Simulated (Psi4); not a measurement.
**C3H8S2 (SMILES CCSSC) at B3LYP/6-31G(d) (Cartesian functions)**

Aim: the vertical singlet–triplet gap of C3H8S2 at B3LYP/6-31G* (Cartesian functions), from 2 runs. 

The results are computed with Psi4 1.11.

1 further run of the same task is left out (set aside as unsound or not needed).

### 1 The molecule

C3H8S2: 13 atoms, total charge 0, spin state singlet. As SMILES, `CCSSC`. Geometry: relaxed at PBE0-D4/def2-TZVP. This is one conformer, not always the lowest.

Bond lengths: C1–C2 1.512 Å, C2–S3 1.816 Å, S3–S4 2.028 Å, S4–C5 1.805 Å, C1–H6 1.092 Å, C1–H7 1.092 Å, C1–H8 1.094 Å, C2–H9 1.095 Å, C2–H10 1.092 Å, C5–H11 1.093 Å, C5–H12 1.089 Å, C5–H13 1.090 Å. Some angles: C1–C2–S3 114.1°, C2–S3–S4 103.8°, S3–S4–C5 103.2°, C1–C2–H9 111.5°, C1–C2–H10 111.8°, S3–C2–H9 103.3°, S3–C2–H10 108.6°, C2–C1–H6 110.5°, C2–C1–H7 111.0°, C2–C1–H8 110.5°.

### 2 Energy and gradient at B3LYP/6-31G(d) (Cartesian functions)

Input file calc.dat:

```
memory 1600 mb

molecule {
  0 1
  C     -1.42598733    -2.10024161     3.01600289
  C      0.90064347    -1.94528407     1.36513815
  S      0.24528645    -2.10288723    -1.99970819
  S     -1.76387036     1.08659252    -2.69248178
  C      0.65762469     3.42229401    -3.25656503
  H     -2.71043418    -0.53894989     2.60404260
  H     -2.44001437    -3.86845835     2.69947377
  H     -0.90517881    -1.99177134     5.01287649
  H      2.16127977    -3.55589765     1.67921063
  H      1.99403901    -0.23564885     1.74232749
  H     -0.32711159     5.16783403    -3.75280711
  H      1.86364790     2.84762830    -4.82239210
  H      1.78862578     3.74902766    -1.56696090
  units bohr
  symmetry c1
  no_reorient
  no_com
}

set puream false
set e_convergence 1e-09
set d_convergence 1e-08
set scf_type pk
set dft_radial_points 99
set dft_spherical_points 590

gradient("b3lyp/6-31G*")
print_variables()
```

The run is started by

```sh
$ psi4 -n 1 calc.dat calc.out
```

calc.out:

```text
[...]
  Running in c1 symmetry.
[...]
  Nuclear repulsion =  299.650438285606810
[...]
  Multiplicity = 1
[...]
  Nalpha       = 29
  Nbeta        = 29
[...]
    Number of basis functions: 99
[...]
   @RKS iter   1:  -915.17994516027443   -1.78532e-01   8.15165e-03 ADIIS/DIIS
[...]
   @RKS iter  12:  -915.52099030565580   -4.66116e-12   8.53952e-09 DIIS
[...]
    Orbital Energies [Eh]
    ---------------------
    Doubly Occupied:
       1A    -88.888366     2A    -88.885223     3A    -10.217234
       4A    -10.212326     5A    -10.180905     6A     -7.950801
       7A     -7.947923     8A     -5.916333     9A     -5.913495
      10A     -5.911830    11A     -5.908797    12A     -5.904843
      13A     -5.902029    14A     -0.832794    15A     -0.777386
      16A     -0.707950    17A     -0.640129    18A     -0.570476
      19A     -0.469646    20A     -0.448016    21A     -0.433322
      22A     -0.425788    23A     -0.408665    24A     -0.377557
      25A     -0.366634    26A     -0.342588    27A     -0.316216
      28A     -0.240080    29A     -0.233697
[...]
  @RKS Final Energy:  -915.52099030565580
   => Energetics <=
    Nuclear Repulsion Energy =            299.6504382856068105
    One-Electron Energy =               -1855.0145305846697283
    Two-Electron Energy =                 696.8650248007215851
    DFT Exchange-Correlation Energy =     -57.0219228073143682
    Empirical Dispersion Energy =           0.0000000000000000
    VV10 Nonlocal Energy =                  0.0000000000000000
    Total Energy =                       -915.5209903056558005
[...]
 Multipole Moments:
 ------------------------------------------------------------------------------------
     Multipole            Electronic (a.u.)      Nuclear  (a.u.)        Total (a.u.)
 ------------------------------------------------------------------------------------
 L = 1.  Multiply by 2.5417464519 to convert [e a0] to [Debye]
 Dipole X            :         22.6052825          -22.0788041            0.5264784
 Dipole Y            :         18.8776849          -18.4263415            0.4513434
 Dipole Z            :         65.2803569          -64.7318126            0.5485443
 Magnitude           :                                                    0.8841896
[...]
  -Total Gradient:
     Atom            X                  Y                   Z
    ------   -----------------  -----------------  -----------------
       1        0.003415897921     0.000215670516    -0.003513272712
       2       -0.005916253836     0.000177147811    -0.005159322198
       3       -0.006968569187     0.016094014876     0.008855394133
       4        0.018257906854    -0.007079203873     0.002600185375
       5       -0.004854134839    -0.005893965481     0.001625893147
       6        0.001560454150    -0.001314291721    -0.000325438782
       7        0.001220197829     0.001829848960     0.000022031929
       8       -0.000366730004    -0.000106191760    -0.002316469218
       9       -0.001146981349     0.001066254842    -0.001047824256
      10       -0.001210631645    -0.001432778981    -0.001572781717
      11        0.000100833279    -0.001935183030     0.000556497500
      12       -0.002046109631    -0.000478271629     0.001491201490
[...]
```

Wall time 28 s (1 thread of Intel Xeon 6975P-C (Granite Rapids), shared host); peak memory 0.82 GiB.

### 3 The triplet at the same level

Input file job.json:

```json
{
 "schema_name": "qcschema_input",
 "schema_version": 1,
 "molecule": {
  "schema_name": "qcschema_molecule",
  "schema_version": 2,
  "symbols": ["C", "C", "S", "S", "C", "H", "H", "H", "H", "H", "H", "H", "H"],
  "geometry": [-1.42598733, -2.10024161, 3.01600289, 0.90064347, -1.94528407, 1.36513815, 0.24528645, -2.10288723, -1.99970819, -1.76387036, 1.08659252, -2.69248178, 0.65762469, 3.42229401, -3.25656503, -2.71043418, -0.53894989, 2.6040426, -2.44001437, -3.86845835, 2.69947377, -0.90517881, -1.99177134, 5.01287649, 2.16127977, -3.55589765, 1.67921063, 1.99403901, -0.23564885, 1.74232749, -0.32711159, 5.16783403, -3.75280711, 1.8636479, 2.8476283, -4.8223921, 1.78862578, 3.74902766, -1.5669609],
  "molecular_charge": 0,
  "molecular_multiplicity": 3,
  "fix_symmetry": "c1",
  "fix_com": true,
  "fix_orientation": true
 },
 "driver": "gradient",
 "model": {
  "method": "b3lyp",
  "basis": "6-31G*"
 },
 "keywords": {
  "reference": "uks",
  "puream": false,
  "e_convergence": 1e-09,
  "d_convergence": 1e-08,
  "scf_type": "pk",
  "dft_radial_points": 99,
  "dft_spherical_points": 590,
  "maxiter": 200,
  "scf_properties": ["QUADRUPOLE", "MAYER_INDICES", "LOWDIN_CHARGES"]
 }
}
```

The run is started by

```sh
$ psi4 --qcschema job.json -n 1 --memory 1600MB
```

stdout, cut to the lines that bear on the results:

```text
[...]
  Running in c1 symmetry.
[...]
  Nuclear repulsion =  299.650438285606810
[...]
  Multiplicity = 3
[...]
  Nalpha       = 30
  Nbeta        = 28
[...]
    Number of basis functions: 99
[...]
   @UKS iter   1:  -915.01934574308666   -1.79328e-02   8.10454e-03 ADIIS/DIIS
[...]
   @UKS iter  17:  -915.36196113492247   -2.05773e-11   8.91913e-09 DIIS
[...]
   @S^2 Observed:                2.005912123E+00
[...]
  @UKS Final Energy:  -915.36196113492247
   => Energetics <=
    Nuclear Repulsion Energy =            299.6504382856068105
    One-Electron Energy =               -1854.9026472501564058
    Two-Electron Energy =                 696.9230347292391343
    DFT Exchange-Correlation Energy =     -57.0327868996120699
    Empirical Dispersion Energy =           0.0000000000000000
    VV10 Nonlocal Energy =                  0.0000000000000000
    Total Energy =                       -915.3619611349224670
[...]
 Multipole Moments:
[...]
  -Total Gradient:
     Atom            X                  Y                   Z
    ------   -----------------  -----------------  -----------------
       1        0.008872650097    -0.001176260303     0.001312816092
       2       -0.029870577908     0.001111897579    -0.001638205870
       3       -0.054116526674     0.130846530253    -0.018959950790
       4        0.080042178619    -0.108913735500     0.042691451798
       5        0.004752885744    -0.018055660642    -0.011603904349
       6        0.002253338687    -0.000888931805    -0.001024780020
       7        0.001566027981     0.001836173291    -0.000065522797
       8       -0.002377960937     0.000616411814    -0.001298967868
       9        0.000241881170    -0.002357600642    -0.005673778652
      10       -0.000214473183    -0.003928192639    -0.003996468945
      11       -0.004795424279    -0.001885897006     0.000515246670
      12       -0.000938168918     0.004229636638     0.001117834744
[...]
```

Run time: 50 s. Hardware: 1 thread of Intel Xeon 6975P-C (Granite Rapids), shared host; peak memory 0.82 GiB.

### 4 Outcome

Level: B3LYP/6-31G* (Cartesian functions).

| quantity | value |
| --- | --- |
| singlet: total energy | -915.52099 Eh |
| singlet: dipole moment | 2.25 D |
| singlet: HOMO energy | -6.36 eV |
| singlet: LUMO energy | -0.16 eV |
| singlet: HOMO–LUMO gap | 6.20 eV |
| singlet: largest force on an atom | 1.016 eV/Å |
| triplet: total energy | -915.36196 Eh |
| triplet: dipole moment | 2.76 D |
| triplet: HOMO energy (highest over α and β) | -2.06 eV |
| triplet: ⟨S²⟩ | 2.006 |
| triplet: largest force on an atom | 7.346 eV/Å |
| vertical energy of the triplet above the singlet | 4.327 eV |

At this shape the triplet lies 4.33 eV (100 kcal/mol) above the singlet. The largest force (singlet) is 1.02 eV/Å: the shape isn't a stationary point for this species at this level.
